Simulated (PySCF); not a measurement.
Molecule: SMILES FC1CC1, C3H5F.

Geometry (Å), atoms numbered from 1 in this order:
```xyz
9

F     0.8758   -1.5432   -0.7187
C     0.6011   -0.5451    0.1595
C    -0.8161   -0.1242    0.3106
C     0.1802    0.7696   -0.3919
H     1.2552   -0.5851    1.0371
H    -1.1826    0.1548    1.3020
H    -1.5432   -0.6430   -0.3193
H     0.1053    0.8336   -1.4804
H     0.5243    1.6826    0.1013
```

Geometry PBE0-D3(BJ)/def2-SVP throughout; GIAO in PySCF, gas phase, one conformer, non-relativistic; equivalent atoms averaged; functional PBE0.

(1) How do the absolute shieldings σ depend on the basis set? (ppm; last column core-seconds on shared hosts with different chips, so compare them loosely)

(2) Which nucleus moves most, in ppm?

(3) Taking the largest basis, pcSseg-2 (214 functions), as the yardstick, rank the others by their worst heavy-atom deviation.

## Answers

(1) 
```
    basis set  functions     F1     C2  C3/C4     H5  H7/H8  H6/H9  core-s
       STO-3G         25  445.9  183.2  221.9  30.57  31.93  32.06       1
        6-31G         46  416.3  134.9  191.3  28.40  31.63  31.84     1.9
     pcSseg-0         46  436.9  123.1  185.0  28.73  31.73  31.88     2.5
       6-31G*         66  418.2  129.6  187.3  27.58  31.17  31.44     2.5
     def2-SVP         81  421.6  129.2  188.3  27.34  30.75  31.05     2.9
      cc-pVDZ         81  414.3  131.7  189.8  27.20  30.69  30.97     4.4
     pcSseg-1         93  407.1  116.4  178.0  27.02  30.47  30.80     4.3
  aug-cc-pVDZ        137  416.3  130.2  188.8  26.99  30.63  30.94     8.2
6-311+G(2d,p)        138  410.6  118.7  180.2  27.20  30.77  31.12     5.6
    def2-TZVP        154  411.3  118.0  180.8  27.15  30.75  31.06     6.6
     IGLO-III        190  410.8  113.9  177.5  27.03  30.63  30.96      12
      cc-pVTZ        190  410.5  119.3  181.2  27.00  30.60  30.88      13
     pcSseg-2        214  409.7  113.5  177.5  26.90  30.50  30.81      11
```

(2) C2 (three-membered-ring carbon): from 113.5 ppm with pcSseg-2 to 183.2 ppm with STO-3G. The smallest spread is 1.26 ppm, at H6/H9. Proton shifts span only some 12 ppm, so a few tenths of a ppm matter as much there as several ppm in carbon.

(3) IGLO-III 1.1 ppm (190 functions), pcSseg-1 3.0 ppm (93 functions), def2-TZVP 4.6 ppm (154 functions), 6-311+G(2d,p) 5.2 ppm (138 functions), cc-pVTZ 5.8 ppm (190 functions), def2-SVP 15.7 ppm (81 functions), 6-31G* 16.2 ppm (66 functions), aug-cc-pVDZ 16.7 ppm (137 functions), cc-pVDZ 18.2 ppm (81 functions), 6-31G 21.5 ppm (46 functions), pcSseg-0 27.2 ppm (46 functions), STO-3G 69.8 ppm (25 functions).

A small basis that lands close on one nucleus may do so by chance; judge by the trend and by all nuclei.

Hardware for the timed runs behind this: one thread of Arm Neoverse V2 (where recorded). Some machines were shared with other jobs.
